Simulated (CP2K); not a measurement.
# O2 (oxygen): a chain of runs

We compute energy and forces (U-r2SCAN/SZV-GTH), then energy and forces (U-r2SCAN/DZVP-GTH), then energy and forces, then energy and gradient (U-r2SCAN/TZVP-GTH), then energy and gradient, then energy and gradient (U-r2SCAN/TZV2P-GTH), then energy and forces of O2 (oxygen). 

The calculation is run with CP2K 2026.2.

1 further run of the same task is left out (set aside as unsound or not needed).

**1. The system as given**

The species is O2 (2 atoms), meant as a triplet with charge 0. SMILES: `O=O`. The O1–O2 distance was set to 1.312 Å, away from the relaxed value.

Bond lengths: O1–O2 1.312 Å.

**2. Energy and gradient at U-r2SCAN/SZV-GTH (core potential) (run 1)**

The input, calc.inp:

```
&GLOBAL
 PROJECT calc
 RUN_TYPE ENERGY_FORCE
 PRINT_LEVEL MEDIUM
&END GLOBAL

&FORCE_EVAL
 METHOD QS
 &DFT
  BASIS_SET_FILE_NAME GTH_BASIS_SETS
  POTENTIAL_FILE_NAME POTENTIAL_UZH
  MULTIPLICITY 3
  SPIN_POLARIZED T
  &QS
   METHOD GPW
   EPS_DEFAULT 1.0E-10
  &END QS
  &MGRID
   CUTOFF 500
   REL_CUTOFF 50
   NGRIDS 4
  &END MGRID
  &POISSON
   PERIODIC NONE
   POISSON_SOLVER MULTIPOLE
  &END POISSON
  &SCF
   SCF_GUESS ATOMIC
   EPS_SCF 1.0E-06
   MAX_SCF 50
   &OT
    MINIMIZER DIIS
    PRECONDITIONER FULL_SINGLE_INVERSE
   &END OT
   &OUTER_SCF
    EPS_SCF 1.0E-06
    MAX_SCF 10
   &END OUTER_SCF
  &END SCF
  &XC
   &XC_FUNCTIONAL
    &MGGA_X_R2SCAN
    &END MGGA_X_R2SCAN
    &MGGA_C_R2SCAN
    &END MGGA_C_R2SCAN
   &END XC_FUNCTIONAL
  &END XC
  &PRINT
   &MOMENTS
    PERIODIC F
    REFERENCE COM
    MAX_MOMENT 1
   &END MOMENTS
   &MO_CUBES
    NLUMO 1
    NHOMO -1
    WRITE_CUBE F
   &END MO_CUBES
   &HIRSHFELD OFF
   &END HIRSHFELD
  &END PRINT
 &END DFT
 &SUBSYS
  &CELL
   ABC 9.3 8.6 8.8
   PERIODIC NONE
  &END CELL
  &COORD
   O      0.611471    -0.197824     0.314946
   O     -0.509550     0.164850    -0.262450
  &END COORD
  &TOPOLOGY
   &CENTER_COORDINATES
   &END CENTER_COORDINATES
  &END TOPOLOGY
  &KIND O
   BASIS_SET SZV-GTH-q6
   POTENTIAL GTH-SCAN-q6
  &END KIND
 &END SUBSYS
 &PRINT
  &FORCES ON
  &END FORCES
 &END PRINT
&END FORCE_EVAL
```

On the command line:

```console
$ OMP_NUM_THREADS=2 cp2k.psmp -i calc.inp -o calc.out
```

The program printed:

```text
CP2K| version string:                                       CP2K version 2026.2
[...]
 GLOBAL| Method name                                                        CP2K
[...]
 GLOBAL| Run type                                                   ENERGY_FORCE
[...]
 DFT| Spin unrestricted (spin-polarized) Kohn-Sham calculation               UKS
 DFT| Multiplicity                                                             3
[...]
 DFT| Charge                                                                   0
[...]
 FUNCTIONAL| MGGA_X_R2SCAN:
[...]
 FUNCTIONAL| MGGA_C_R2SCAN:
[...]
 QS| Method:                                                                 GPW
[...]
 QS| Density cutoff [a.u.]:                                                250.0
[...]
 QS| Relative density cutoff [a.u.]:                                        25.0
[...]
                             - Atoms:                                          2
[...]
                             - Spherical basis functions:                      8
[...]
 Number of electrons:                                                          7
[...]
     1 OT DIIS     0.80E-01    1.6     0.19655189       -31.2992289212 -3.13E+01
[...]
    36 OT DIIS     0.80E-01    2.0     0.00000090       -31.7290019788 -8.50E-11
  *** SCF run converged in    36 steps ***
[...]
  Overlap energy of the core charge distribution:               0.00000000000433
  Self energy of the core charge distribution:                -84.51135399481845
  Core Hamiltonian energy:                                     22.66312659854682
  Hartree energy:                                              36.73781973257421
  Exchange-correlation energy:                                 -6.61859431513945
  Total energy:                                               -31.72900197883253
[...]
                     Mulliken Population Analysis
 #  Atom  Element  Kind  Atomic population (alpha,beta) Net charge  Spin moment
       1     O        1         3.500004     2.499995     0.000001     1.000008
       2     O        1         3.499996     2.500005    -0.000001     0.999992
 # Total charge and spin        7.000000     5.000000     0.000000     2.000000
[...]
  Dipole moment [Debye]
    X=  0.9315389E-05 Y= -0.4629745E-06 Z=  0.3816325E-05  Total=      0.0000101
[...]
 HOMO - LUMO gap [eV] :    6.060959
[...]
 ENERGY| Total FORCE_EVAL ( QS ) energy [hartree]            -31.729001978886654
 FORCES| Atomic forces [hartree/bohr]
 FORCES|   Atom     x               y               z               |f|
 FORCES|      1  1.08915589E-01 -3.58092054E-02  5.81748459E-02   1.28566004E-01
 FORCES|      2 -1.08915438E-01  3.58092277E-02 -5.81749360E-02   1.28565923E-01
 FORCES| Sum     1.50490906E-07  2.23146553E-08 -9.01241773E-08
 FORCES| Total atomic force                                       1.76827102E-07
[...]
```

Wall time 74 s (2 threads of Arm Neoverse V1, shared host); peak memory 1.1 GiB.

**3. Energy and forces at U-r2SCAN/DZVP-GTH (core potential) (run 2)**

The input, molecule.inp:

```
&FORCE_EVAL
   METHOD QUICKSTEP
   &DFT
      BASIS_SET_FILE_NAME GTH_BASIS_SETS
      POTENTIAL_FILE_NAME POTENTIAL_UZH
      MULTIPLICITY 3
      LSD T
      &QS
         METHOD GPW
         EPS_DEFAULT 1.0E-10
      &END QS
      &MGRID
         CUTOFF 500
         REL_CUTOFF 50
         NGRIDS 4
      &END MGRID
      &POISSON
         PERIODIC NONE
         POISSON_SOLVER MULTIPOLE
      &END POISSON
      &SCF
         SCF_GUESS ATOMIC
         EPS_SCF 1.0E-06
         MAX_SCF 50
         &OT
            MINIMIZER DIIS
            PRECONDITIONER FULL_SINGLE_INVERSE
         &END OT
         &OUTER_SCF
            EPS_SCF 1.0E-06
            MAX_SCF 10
         &END OUTER_SCF
      &END SCF
      ! functional
      &XC
         &XC_FUNCTIONAL
            &MGGA_X_R2SCAN
            &END MGGA_X_R2SCAN
            &MGGA_C_R2SCAN
            &END MGGA_C_R2SCAN
         &END XC_FUNCTIONAL
      &END XC
      ! extra output
      &PRINT
         &MOMENTS
            PERIODIC F
            REFERENCE COM
            MAX_MOMENT 1
         &END MOMENTS
         &MO_CUBES
            NLUMO 1
            NHOMO -1
            WRITE_CUBE F
         &END MO_CUBES
         &HIRSHFELD OFF
         &END HIRSHFELD
      &END PRINT
   &END DFT
   ! atoms, cell and kinds
   &SUBSYS
      &CELL
         ABC 9.2 8.5 8.7
         PERIODIC NONE
      &END CELL
      &COORD
         O      0.509550    -0.164850     0.262450
         O     -0.509550     0.164850    -0.262450
      &END COORD
      &TOPOLOGY
         &CENTER_COORDINATES
         &END CENTER_COORDINATES
      &END TOPOLOGY
      &KIND O
         BASIS_SET DZVP-GTH-q6
         POTENTIAL GTH-SCAN-q6
      &END KIND
   &END SUBSYS
   ! extra output
   &PRINT
      &FORCES ON
      &END FORCES
   &END PRINT
&END FORCE_EVAL

&GLOBAL
   PROJECT molecule
   RUN_TYPE ENERGY_FORCE
   PRINT_LEVEL MEDIUM
&END GLOBAL
```

On the command line:

```console
$ OMP_NUM_THREADS=2 cp2k.psmp molecule.inp > molecule.out
```

The program printed, cut to the lines that bear on the results:

```text
CP2K| version string:                                       CP2K version 2026.2
[...]
 GLOBAL| Method name                                                        CP2K
[...]
 GLOBAL| Run type                                                   ENERGY_FORCE
[...]
 DFT| Spin unrestricted (spin-polarized) Kohn-Sham calculation               UKS
 DFT| Multiplicity                                                             3
[...]
 DFT| Charge                                                                   0
[...]
 FUNCTIONAL| MGGA_X_R2SCAN:
[...]
 FUNCTIONAL| MGGA_C_R2SCAN:
[...]
 QS| Method:                                                                 GPW
[...]
 QS| Density cutoff [a.u.]:                                                250.0
[...]
 QS| Relative density cutoff [a.u.]:                                        25.0
[...]
                             - Atoms:                                          2
[...]
                             - Spherical basis functions:                     26
[...]
 Number of electrons:                                                          7
[...]
     1 OT DIIS     0.80E-01    1.6     0.13112405       -30.1957813089 -3.02E+01
[...]
    47 OT DIIS     0.80E-01    2.0     0.00000096       -31.8460801329 -8.91E-11
  *** SCF run converged in    47 steps ***
[...]
  Overlap energy of the core charge distribution:               0.00000000052909
  Self energy of the core charge distribution:                -84.51135399481845
  Core Hamiltonian energy:                                     23.75434693833025
  Hartree energy:                                              35.75557371973515
  Exchange-correlation energy:                                 -6.84464679672287
  Total energy:                                               -31.84608013294683
[...]
                     Mulliken Population Analysis
 #  Atom  Element  Kind  Atomic population (alpha,beta) Net charge  Spin moment
       1     O        1         3.500000     2.499998     0.000002     1.000002
       2     O        1         3.500000     2.500002    -0.000002     0.999998
 # Total charge and spin        7.000000     5.000000    -0.000000     2.000000
[...]
  Dipole moment [Debye]
    X=  0.1607332E-04 Y= -0.4800167E-05 Z= -0.1333235E-05  Total=      0.0000168
[...]
 HOMO - LUMO gap [eV] :    8.100536
[...]
 ENERGY| Total FORCE_EVAL ( QS ) energy [hartree]            -31.846080133012990
[...]
```

Wall time 98 s (2 threads of Arm Neoverse V1, shared host); peak memory 1.1 GiB.

Runs 3 to 5 aren't shown in full; the table further down has their settings and results.

**4. Energy and gradient at U-r2SCAN/TZV2P-GTH (core potential) (run 6)**

The input, job.inp:

```
&GLOBAL
   PROJECT_NAME job
   RUN_TYPE ENERGY_FORCE
   PRINT_LEVEL MEDIUM
&END GLOBAL
&FORCE_EVAL
   METHOD Quickstep
   &DFT
      BASIS_SET_FILE_NAME GTH_BASIS_SETS
      POTENTIAL_FILE_NAME POTENTIAL_UZH
      MULTIPLICITY 3
      UKS T
      ! Quickstep
      &QS
         METHOD GPW
         EPS_DEFAULT 1.0E-10
      &END QS
      &MGRID
         CUTOFF 500
         REL_CUTOFF 50
         NGRIDS 4
      &END MGRID
      ! cluster boundary conditions
      &POISSON
         PERIODIC NONE
         POISSON_SOLVER MULTIPOLE
      &END POISSON
      &SCF
         SCF_GUESS ATOMIC
         EPS_SCF 1.0E-06
         MAX_SCF 50
         &OT
            MINIMIZER DIIS
            PRECONDITIONER FULL_SINGLE_INVERSE
         &END OT
         &OUTER_SCF
            EPS_SCF 1.0E-06
            MAX_SCF 10
         &END OUTER_SCF
      &END SCF
      ! exchange and correlation
      &XC
         &XC_FUNCTIONAL
            &MGGA_X_R2SCAN
            &END MGGA_X_R2SCAN
            &MGGA_C_R2SCAN
            &END MGGA_C_R2SCAN
         &END XC_FUNCTIONAL
      &END XC
      &PRINT
         &MOMENTS
            PERIODIC F
            REFERENCE COM
            MAX_MOMENT 1
         &END MOMENTS
         &MO_CUBES
            NLUMO 1
            NHOMO -1
            WRITE_CUBE F
         &END MO_CUBES
         &HIRSHFELD OFF
         &END HIRSHFELD
      &END PRINT
   &END DFT
   ! structure
   &SUBSYS
      ! box in angstrom
      &CELL
         ABC 9.2 8.5 8.7
         PERIODIC NONE
      &END CELL
      &COORD
         O      0.509550    -0.164850     0.262450
         O     -0.509550     0.164850    -0.262450
      &END COORD
      &TOPOLOGY
         &CENTER_COORDINATES
         &END CENTER_COORDINATES
      &END TOPOLOGY
      &KIND O
         BASIS_SET TZV2P-GTH-q6
         POTENTIAL GTH-SCAN-q6
      &END KIND
   &END SUBSYS
   &PRINT
      &FORCES ON
      &END FORCES
   &END PRINT
&END FORCE_EVAL
```

On the command line:

```console
$ OMP_NUM_THREADS=2 cp2k.psmp job.inp > job.out
```

The program printed, cut to the lines that bear on the results:

```text
CP2K| version string:                                       CP2K version 2026.2
[...]
 GLOBAL| Method name                                                        CP2K
[...]
 GLOBAL| Run type                                                   ENERGY_FORCE
[...]
 DFT| Spin unrestricted (spin-polarized) Kohn-Sham calculation               UKS
 DFT| Multiplicity                                                             3
[...]
 DFT| Charge                                                                   0
[...]
 FUNCTIONAL| MGGA_X_R2SCAN:
[...]
 FUNCTIONAL| MGGA_C_R2SCAN:
[...]
 QS| Method:                                                                 GPW
[...]
 QS| Density cutoff [a.u.]:                                                250.0
[...]
 QS| Relative density cutoff [a.u.]:                                        25.0
[...]
                             - Atoms:                                          2
[...]
                             - Spherical basis functions:                     44
[...]
 Number of electrons:                                                          7
[...]
     1 OT DIIS     0.80E-01    1.8     0.13487250       -31.0687306879 -3.11E+01
[...]
    27 OT DIIS     0.80E-01    2.2     0.00000097       -31.8662965024  2.24E-10
  *** SCF run converged in    27 steps ***
[...]
  Overlap energy of the core charge distribution:               0.00000000052909
  Self energy of the core charge distribution:                -84.51135399481845
  Core Hamiltonian energy:                                     23.57757540946449
  Hartree energy:                                              35.91636858258124
  Exchange-correlation energy:                                 -6.84888650010926
  Total energy:                                               -31.86629650235290
[...]
                     Mulliken Population Analysis
 #  Atom  Element  Kind  Atomic population (alpha,beta) Net charge  Spin moment
       1     O        1         3.499999     2.500000     0.000001     1.000000
       2     O        1         3.500001     2.500000    -0.000001     1.000000
 # Total charge and spin        7.000000     5.000000     0.000000     2.000000
[...]
  Dipole moment [Debye]
    X= -0.1270057E-04 Y=  0.2680049E-05 Z= -0.7054783E-05  Total=      0.0000148
[...]
 HOMO - LUMO gap [eV] :    8.116910
[...]
 ENERGY| Total FORCE_EVAL ( QS ) energy [hartree]            -31.866296502129053
[...]
```

It took 62 s on 2 threads of Arm Neoverse V1, shared host; peak memory 1.1 GiB.

**5. Energy and gradient at U-r2SCAN/TZV2P-GTH (core potential) (run 7)**

The input, gas.inp:

```
&GLOBAL
   PROJECT_NAME gas
   RUN_TYPE ENERGY_FORCE
   PRINT_LEVEL MEDIUM
&END

&FORCE_EVAL
   METHOD QUICKSTEP
   &DFT
      BASIS_SET_FILE_NAME GTH_BASIS_SETS
      POTENTIAL_FILE_NAME POTENTIAL_UZH
      CHARGE 0
      MULTIPLICITY 3
      UKS T
      # Quickstep
      &QS
         METHOD GPW
         EPS_DEFAULT 1.0E-10
      &END
      # real-space grids
      &MGRID
         CUTOFF 500
         REL_CUTOFF 50
         NGRIDS 4
      &END
      &POISSON
         PERIODIC NONE
         POISSON_SOLVER MULTIPOLE
      &END
      &SCF
         SCF_GUESS ATOMIC
         EPS_SCF 1.0E-06
         MAX_SCF 50
         &OT ON
            MINIMIZER DIIS
            PRECONDITIONER FULL_SINGLE_INVERSE
         &END
         &OUTER_SCF
            EPS_SCF 1.0E-06
            MAX_SCF 10
         &END
      &END
      # functional
      &XC
         &XC_FUNCTIONAL
            &MGGA_X_R2SCAN
            &END
            &MGGA_C_R2SCAN
            &END
         &END
      &END
      &PRINT
         &MOMENTS
            PERIODIC F
            REFERENCE COM
            MAX_MOMENT 1
         &END
         &MO_CUBES
            NLUMO 1
            NHOMO -1
            WRITE_CUBE F
         &END
         &HIRSHFELD OFF
         &END
      &END
   &END
   &SUBSYS
      &CELL
         ABC [angstrom] 9.3 8.6 8.8
         PERIODIC NONE
      &END
      &COORD
         O      0.611471    -0.197824     0.314946
         O     -0.509550     0.164850    -0.262450
      &END
      &TOPOLOGY
         &CENTER_COORDINATES
         &END
      &END
      &KIND O
         BASIS_SET TZV2P-GTH-q6
         POTENTIAL GTH-SCAN-q6
      &END
   &END
   # extra output
   &PRINT
      &FORCES ON
      &END
   &END
&END
```

On the command line:

```console
$ OMP_NUM_THREADS=2 cp2k.psmp -i gas.inp > gas.out 2>&1
```

The program printed, cut to the lines that bear on the results:

```text
CP2K| version string:                                       CP2K version 2026.2
[...]
 GLOBAL| Method name                                                        CP2K
[...]
 GLOBAL| Run type                                                   ENERGY_FORCE
[...]
 DFT| Spin unrestricted (spin-polarized) Kohn-Sham calculation               UKS
 DFT| Multiplicity                                                             3
[...]
 DFT| Charge                                                                   0
[...]
 FUNCTIONAL| MGGA_X_R2SCAN:
[...]
 FUNCTIONAL| MGGA_C_R2SCAN:
[...]
 QS| Method:                                                                 GPW
[...]
 QS| Density cutoff [a.u.]:                                                250.0
[...]
 QS| Relative density cutoff [a.u.]:                                        25.0
[...]
                             - Atoms:                                          2
[...]
                             - Spherical basis functions:                     44
[...]
 Number of electrons:                                                          7
[...]
     1 OT DIIS     0.80E-01    1.7     0.13030033       -31.0979107504 -3.11E+01
[...]
    27 OT DIIS     0.80E-01    2.2     0.00000076       -31.8570423343 -1.83E-09
  *** SCF run converged in    27 steps ***
[...]
  Overlap energy of the core charge distribution:               0.00000000000433
  Self energy of the core charge distribution:                -84.51135399481845
  Core Hamiltonian energy:                                     23.17945511401910
  Hartree energy:                                              36.22480062935988
  Exchange-correlation energy:                                 -6.74994408281519
  Total energy:                                               -31.85704233425033
[...]
                     Mulliken Population Analysis
 #  Atom  Element  Kind  Atomic population (alpha,beta) Net charge  Spin moment
       1     O        1         3.500002     2.499999    -0.000001     1.000003
       2     O        1         3.499998     2.500001     0.000001     0.999997
 # Total charge and spin        7.000000     5.000000    -0.000000     2.000000
[...]
  Dipole moment [Debye]
    X= -0.9029645E-06 Y=  0.1144020E-07 Z=  0.2595888E-06  Total=      0.0000009
[...]
 HOMO - LUMO gap [eV] :    6.128791
[...]
 ENERGY| Total FORCE_EVAL ( QS ) energy [hartree]            -31.857042335659223
[...]
```

Wall time 63 s (2 threads of Arm Neoverse V1, shared host); peak memory 1.1 GiB.

**6. The series**

```
run                                level             cell     partner  energy (Eh)  dipole moment (D)  HOMO energy (eV)  LUMO energy (eV)  wall time
  1    U-r2SCAN/SZV-GTH (core potential)  (9.3, 8.6, 8.8)  bond moved   -31.729002               0.00             -9.93             -6.46       74 s
  2   U-r2SCAN/DZVP-GTH (core potential)  (9.2, 8.5, 8.7)        base   -31.846080               0.00             -7.45             -3.85       98 s
  3   U-r2SCAN/DZVP-GTH (core potential)  (9.3, 8.6, 8.8)  bond moved   -31.835747               0.00             -8.42             -4.85    1.9 min
  4   U-r2SCAN/TZVP-GTH (core potential)  (9.2, 8.5, 8.7)        base   -31.863241               0.00             -7.42             -3.82       95 s
  5   U-r2SCAN/TZVP-GTH (core potential)  (9.3, 8.6, 8.8)  bond moved   -31.853453               0.00             -8.35             -4.81       80 s
  6  U-r2SCAN/TZV2P-GTH (core potential)  (9.2, 8.5, 8.7)        base   -31.866297               0.00             -7.38             -3.74       62 s
  7  U-r2SCAN/TZV2P-GTH (core potential)  (9.3, 8.6, 8.8)  bond moved   -31.857042               0.00             -8.31             -4.73       63 s
```

**7. Results**

```
                                                                             quantity         value
                                              run 7, U-r2SCAN/TZV2P-GTH: total energy  -31.85704 Eh
                                             run 7, U-r2SCAN/TZV2P-GTH: dipole moment        0.00 D
                        run 7, U-r2SCAN/TZV2P-GTH: HOMO energy (highest over α and β)      -8.31 eV
                         run 7, U-r2SCAN/TZV2P-GTH: LUMO energy (lowest over α and β)      -4.73 eV
                                                      run 7, U-r2SCAN/TZV2P-GTH: ⟨S²⟩         2.013
                                  run 7, U-r2SCAN/TZV2P-GTH: largest force on an atom    5.172 eV/Å
 energy change with the O1–O2 bond stretched from 1.193 to 1.312 Å, U-r2SCAN/DZVP-GTH      0.281 eV
 energy change with the O1–O2 bond stretched from 1.193 to 1.312 Å, U-r2SCAN/TZVP-GTH      0.266 eV
energy change with the O1–O2 bond stretched from 1.193 to 1.312 Å, U-r2SCAN/TZV2P-GTH      0.252 eV
```

What this shows: At U-r2SCAN/DZVP-GTH: with the O1–O2 bond stretched from 1.193 to 1.312 Å the energy rises by 0.28 eV (27.1 kJ/mol). The first shape isn't relaxed at this level, so the change isn't measured from a minimum. At U-r2SCAN/TZVP-GTH: with the O1–O2 bond stretched from 1.193 to 1.312 Å the energy rises by 0.27 eV (25.7 kJ/mol). At U-r2SCAN/TZV2P-GTH: with the O1–O2 bond stretched from 1.193 to 1.312 Å the energy rises by 0.25 eV (24.3 kJ/mol). In run 1 the basis is minimal, so the values are rough. All runs together took 9.8 min, the longest 1.9 min.
